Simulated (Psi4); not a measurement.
# CAM-B3LYP/cc-pVTZ run of C2F2 (SMILES FC#CF)

What is the vertical singlet–triplet gap of C2F2 at CAM-B3LYP/cc-pVTZ? 

The calculation is run with Psi4 1.11.

## 1. Starting point

C2F2 has 4 atoms, charge 0, and is taken as a singlet. As SMILES, `FC#CF`. The coordinates come from a PBE0-D4/def2-TZVP relaxation.

Bond lengths: F1–C2 1.277 Å, C2–C3 1.184 Å, C3–F4 1.277 Å. Angles: F1–C2–C3 180.0°, C2–C3–F4 180.0°.

## 2. Energy and forces at CAM-B3LYP/cc-pVTZ

c2f2.xyz

```xyz
4
C2F2
F     -0.136400     0.128000     1.852800
C     -0.033700     0.030200     0.583200
C      0.061400    -0.060400    -0.593400
F      0.164100    -0.158200    -1.863000
```

c2f2.py

```python
import psi4

psi4.set_memory(1600000000)
psi4.set_num_threads(1)
psi4.set_output_file('c2f2.out', False)

with open('c2f2.xyz') as f:
    atoms = ''.join(f.readlines()[2:])
m = psi4.geometry('0 1\n' + atoms + 'symmetry c1\nno_reorient\nno_com')

psi4.set_options({
    'reference': 'rks',
    'puream': True,
    'e_convergence': 1e-09,
    'd_convergence': 1e-08,
    'scf_type': 'pk',
    'dft_radial_points': 99,
    'dft_spherical_points': 590,
})

result, w = psi4.gradient("cam-b3lyp/cc-pVTZ", return_wfn=True)
psi4.oeprop(w, "MAYER_INDICES", "WIBERG_LOWDIN_INDICES", "MULLIKEN_CHARGES", title="CAM-B3LYP")
print('gradient / Eh bohr^-1')
print(result.np.round(6))
print(f'energy = {w.energy():.10f} Eh')
```

Run with:

```console
$ python c2f2.py
```

c2f2.out, shortened:

```text
[...]
  Running in c1 symmetry.
[...]
  Nuclear repulsion =   95.510996951943412
[...]
  Multiplicity = 1
[...]
  Nalpha       = 15
  Nbeta        = 15
[...]
    Number of basis functions: 120
[...]
   @RKS iter   1:  -275.69112926927687   -3.14322e-01   3.78616e-03 DIIS/ADIIS
[...]
   @RKS iter   9:  -275.77042392754686   -6.53699e-12   2.50323e-09 DIIS
[...]
    Orbital Energies [Eh]
    ---------------------
    Doubly Occupied:
       1A    -24.837180     2A    -24.837179     3A    -10.350886
       4A    -10.348007     5A     -1.384185     6A     -1.382688
       7A     -0.872113     8A     -0.723578     9A     -0.692195
      10A     -0.610963    11A     -0.610963    12A     -0.587950
      13A     -0.587950    14A     -0.353364    15A     -0.353364
[...]
  @RKS Final Energy:  -275.77042392754686
   => Energetics <=
    Nuclear Repulsion Energy =             95.5109969519434117
    One-Electron Energy =                -569.3782214286004546
    Two-Electron Energy =                 221.5477818556597924
    DFT Exchange-Correlation Energy =     -23.4509813065496111
    Empirical Dispersion Energy =           0.0000000000000000
    VV10 Nonlocal Energy =                  0.0000000000000000
    Total Energy =                       -275.7704239275468581
[...]
 Multipole Moments:
 ------------------------------------------------------------------------------------
     Multipole            Electronic (a.u.)      Nuclear  (a.u.)        Total (a.u.)
 ------------------------------------------------------------------------------------
 L = 1.  Multiply by 2.5417464519 to convert [e a0] to [Debye]
 Dipole X            :         -0.7851812            0.7851812            0.0000000
 Dipole Y            :          0.8560459           -0.8560459           -0.0000000
 Dipole Z            :          0.2891281           -0.2891281           -0.0000000
 Magnitude           :                                                    0.0000000
[...]
  -Total Gradient:
     Atom            X                  Y                   Z
    ------   -----------------  -----------------  -----------------
       1        0.000345777799    -0.000329701909    -0.004285330175
       2       -0.001310528452     0.001249712897     0.016244672721
       3        0.001310528452    -0.001249712897    -0.016244672721
       4       -0.000345777799     0.000329701910     0.004285330175
[...]
  Mulliken Charges: (a.u.)
   Center  Symbol    Alpha    Beta     Spin     Total
       1     F     4.53723  4.53723  0.00000 -0.07446
       2     C     2.96277  2.96277  0.00000  0.07446
       3     C     2.96277  2.96277  0.00000  0.07446
       4     F     4.53723  4.53723  0.00000 -0.07446
   Total alpha = 15.00000, Total beta = 15.00000, Total charge = -0.00000
  Mayer Bond Indices:
[...]
```

On the terminal:

```text
gradient / Eh bohr^-1
[[ 0.000346 -0.00033  -0.004285]
 [-0.001311  0.00125   0.016245]
 [ 0.001311 -0.00125  -0.016245]
 [-0.000346  0.00033   0.004285]]
energy = -275.7704239275 Eh
```


## 3. The triplet, same level

job.dat

```
memory 1.6 GB

molecule system {
  0 3
  F     -0.25775864     0.24188494     3.50128456
  C     -0.06368377     0.05706973     1.10208828
  C      0.11602918    -0.11413946    -1.12136348
  F      0.31010406    -0.29895467    -3.52055977
  units bohr
  symmetry c1
}

set {
  reference uks
  puream true
  e_convergence 1e-09
  d_convergence 1e-08
  scf_type pk
  dft_radial_points 99
  dft_spherical_points 590
  maxiter 100
}

result, w = gradient("cam-b3lyp/cc-pVTZ", return_wfn=True)
oeprop(w, "MAYER_INDICES", "DIPOLE", "MULLIKEN_CHARGES", title="CAM-B3LYP")
```

Run with:

```console
$ psi4 job.dat job.out -n 1
```

job.out, shortened:

```text
[...]
  Running in c1 symmetry.
[...]
  Nuclear repulsion =   95.510997052494545
[...]
  Multiplicity = 3
[...]
  Nalpha       = 16
  Nbeta        = 14
[...]
    Number of basis functions: 120
[...]
   @UKS iter   1:  -275.44765564120411   -7.08481e-02   3.48254e-03 ADIIS/DIIS
[...]
   @UKS iter  11:  -275.52880986181003   -5.45697e-12   7.67159e-09 DIIS
[...]
   @S^2 Observed:                2.003854183E+00
[...]
  @UKS Final Energy:  -275.52880986181003
   => Energetics <=
    Nuclear Repulsion Energy =             95.5109970524945453
    One-Electron Energy =                -568.8454026347176296
    Two-Electron Energy =                 221.2725394208268597
    DFT Exchange-Correlation Energy =     -23.4669437004137933
    Empirical Dispersion Energy =           0.0000000000000000
    VV10 Nonlocal Energy =                  0.0000000000000000
    Total Energy =                       -275.5288098618100321
[...]
  -Total Gradient:
     Atom            X                  Y                   Z
    ------   -----------------  -----------------  -----------------
       1       -0.000003751599    -0.000001180510    -0.090054304316
       2       -0.000005455480    -0.000002122285    -0.165507955668
       3        0.000005457193     0.000002126994     0.165508242816
       4        0.000003749886     0.000001175801     0.090054017168
[...]
 Multipole Moments:
 ------------------------------------------------------------------------------------
     Multipole            Electronic (a.u.)      Nuclear  (a.u.)        Total (a.u.)
 ------------------------------------------------------------------------------------
 L = 1.  Multiply by 2.5417464519 to convert [e a0] to [Debye]
 Dipole X            :          0.0000000           -0.0000000            0.0000000
 Dipole Y            :          0.0000000           -0.0000000            0.0000000
 Dipole Z            :         -0.0000016            0.0000000           -0.0000016
 Magnitude           :                                                    0.0000016
[...]
```

Wall time 38 s (1 thread of Intel Xeon 6975P-C (Granite Rapids), shared host); peak memory 0.94 GiB.

## 4. Outcome

Level: CAM-B3LYP/cc-pVTZ.

| quantity | value |
| --- | --- |
| singlet: total energy | -275.77042 Eh |
| singlet: dipole moment | 0.00 D |
| singlet: HOMO energy | -9.62 eV |
| singlet: LUMO energy | 2.34 eV |
| singlet: HOMO–LUMO gap | 11.95 eV |
| singlet: largest force on an atom | 0.841 eV/Å |
| triplet: total energy | -275.52881 Eh |
| triplet: dipole moment | 0.00 D |
| triplet: HOMO energy (highest over α and β) | -3.18 eV |
| triplet: ⟨S²⟩ | 2.004 |
| triplet: largest force on an atom | 8.511 eV/Å |
| vertical energy of the triplet above the singlet | 6.575 eV |

In words: At this shape the triplet lies 6.57 eV (634 kJ/mol) above the singlet. The largest force (singlet) is 0.84 eV/Å: the shape isn't a stationary point for this species at this level. Mulliken charges (singlet) run from -0.07 on F1 to +0.07 on C2; they depend strongly on the basis.
